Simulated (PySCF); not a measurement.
Ranking problems on computed properties.

All species are isolated and taken at one optimised geometry, non-relativistic unless stated. Electronic properties by PySCF.

The conformers computed, where there is a choice (atom-mapped SMILES and torsion angles):
- `[CH3:1][CH:2]([CH3:3])[O:4][C:5]1=[CH:6][CH:7]=[CH:8][SiH2:9]1`: C1–C2–O4–C5 -154°, C2–O4–C5–C6 -170°
- `[CH3:1][CH2:2][N+:3]([AlH3-:4])([CH2:5][CH3:6])[CH2:7][CH3:8]`: C1–C2–N3–Al4 -64°, C2–N3–C5–C6 59°, C2–N3–C7–C8 62°
- `[OH:1][B:2]([OH:3])[CH:4]1[CH2:5][CH2:6]1`: O1–B2–C4–C5 34°, H–O1–B2–O3 0°, H–O3–B2–O1 180°
- `[CH3:1][CH2:2][CH2:3][C:4]([CH3:5])=[S:6]`: C1–C2–C3–C4 -177°, C2–C3–C4–C5 -75°
- `[CH3:1][CH2:2][CH:3]1[CH2:4][S:5][CH2:6]1`: C1–C2–C3–C4 -177°
- `[CH3:1][CH2:2][S:3][CH:4]1[CH2:5][CH2:6]1`: C1–C2–S3–C4 68°, C2–S3–C4–C5 71°
- `[H]/[N:1]=[CH:2]\[SiH2:3][C:4]#[C:5][SiH3:6]`: N1–C2–Si3–C4 -2°

The conformers of `C[C@@H]1CCCS1` aren't listed.

Question: Rank by lowest triplet excitation (Tamm–Dancoff), highest first (TDA CAM-B3LYP/def2-SVPD at PBE0-D3(BJ)/def2-SVP geometries).
A. `C#CCC#N`
B. `C[C@@H]1CCCS1`
C. `CC(C)OC1=CC=C[SiH2]1`
D. `[BH3-][PH+](F)F`
E. `CC[N+]([AlH3-])(CC)CC`
F. `OB(O)C1CC1`

Answer: F (7.60 eV), D (6.70 eV), E (6.52 eV), A (5.34 eV), B (4.74 eV), C (2.37 eV).

Give the two extremes of that set in kJ/mol.

`CC(C)OC1=CC=C[SiH2]1`: 228 kJ/mol; `OB(O)C1CC1`: 733 kJ/mol.

Question: Rank by HOMO energy, highest first (CAM-B3LYP/def2-SVPD at PBE0-D3(BJ)/def2-SVP geometries).
A. `CC[N+]([AlH3-])(CC)CC`
B. `CC#[N+][BH2-]F`
C. `CC(CCC)=S`
D. `CC(C)OC1=CC=C[SiH2]1`
E. `C[C@@H]1CCCS1`
F. `OB(O)C1CC1`
G. `[BH3-][PH+](F)F`
H. `C(C#N)C#C`

Answer: D (-7.09 eV), E (-7.50 eV), C (-7.62 eV), A (-8.57 eV), B (-8.70 eV), F (-9.70 eV), H (-9.90 eV), G (-10.93 eV).

Question: Rank by lowest singlet excitation, lowest first (TDDFT CAM-B3LYP/def2-SVPD at PBE0-D3(BJ)/def2-SVP geometries).
A. `[BH3-][PH+](F)F`
B. `CC[N+]([AlH3-])(CC)CC`
C. `CC(C)OC1=CC=C[SiH2]1`
D. `CCC1CSC1`

Answer: C (3.89 eV), D (4.65 eV), B (6.98 eV), A (7.46 eV).

By how much do the two ends of that ranking differ?

By 3.57 eV, between `[BH3-][PH+](F)F` and `CC(C)OC1=CC=C[SiH2]1`.

Question: Rank by dipole moment, lowest first (CAM-B3LYP/def2-SVPD at PBE0-D3(BJ)/def2-SVP geometries).
A. `CCC1CSC1`
B. `OB(O)C1CC1`
C. `CCSC1CC1`
D. `CCCC(C)=S`
E. `[BH3-][PH+](F)F`

Answer: B (1.36 D), C (1.71 D), A (2.21 D), E (2.48 D), D (3.07 D).

Give the two extremes of that set in atomic units.

`OB(O)C1CC1`: 0.54 au; `CCCC(C)=S`: 1.21 au.

Question: Rank by smallest rotational constant, lowest first (PBE0-D3(BJ)/def2-SVP).
A. `CC[N+]([AlH3-])(CC)CC`
B. `OB(O)C1CC1`
C. `CC#[N+][BH2-]F`
D. `[C-]#[N+]C#CC`
E. `[H]/N=C\[SiH2]C#C[SiH3]`
F. `CCSC1CC1`

Answer: E (0.769 GHz), A (1.144 GHz), F (1.560 GHz), C (1.924 GHz), B (2.136 GHz), D (2.195 GHz).

Question: Rank by vertical ionisation energy, lowest first (ΔSCF CAM-B3LYP/def2-SVPD at PBE0-D3(BJ)/def2-SVP geometries).
A. `CC#[N+][BH2-]F`
B. `OB(O)C1CC1`
C. `CC(C)OC1=CC=C[SiH2]1`
D. `F[PH+](F)[BH3-]`
E. `C([N+](CC)([AlH3-])CC)C`
F. `C#CCC#N`
G. `C[C@@H]1CCCS1`

Answer: C (7.67 eV), G (8.33 eV), E (9.45 eV), A (9.85 eV), B (10.62 eV), F (11.03 eV), D (12.02 eV).

Give the two extremes of that set in kJ/mol.

`CC(C)OC1=CC=C[SiH2]1`: 740 kJ/mol; `[BH3-][PH+](F)F`: 1160 kJ/mol.

Wall-clock times with 8 to 26 atoms in the input: PBE0-D3(BJ)/def2-SVP geometry optimisation (6 runs), 12 s to 3.2 min each; TDDFT CAM-B3LYP/def2-SVPD (10 runs), 15 s to 9.1 min each. They ran on one thread of various AMD EPYC, Arm Neoverse and Intel Xeon processors (where recorded). Each time covers all that its run computed. Some hosts were shared, so the times are rough.
